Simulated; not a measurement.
Species: CHF3, SMILES `FC(F)F` (charge 0, multiplicity 1).

**Question.** Give a relaxed geometry from B3LYP-D3(BJ)/def2-TZVP run with an electronic-structure code.

**Answer.** The end point of this relaxation (the atoms follow the SMILES, hydrogens last).
Bond lengths (Å): F1–C2 1.340, C2–F3 1.340, C2–F4 1.340, C2–H5 1.090. Angles (°): F1–C2–F3 108.5, F1–C2–F4 108.5, F1–C2–H5 110.4, F3–C2–F4 108.5, F3–C2–H5 110.4, F4–C2–H5 110.4.
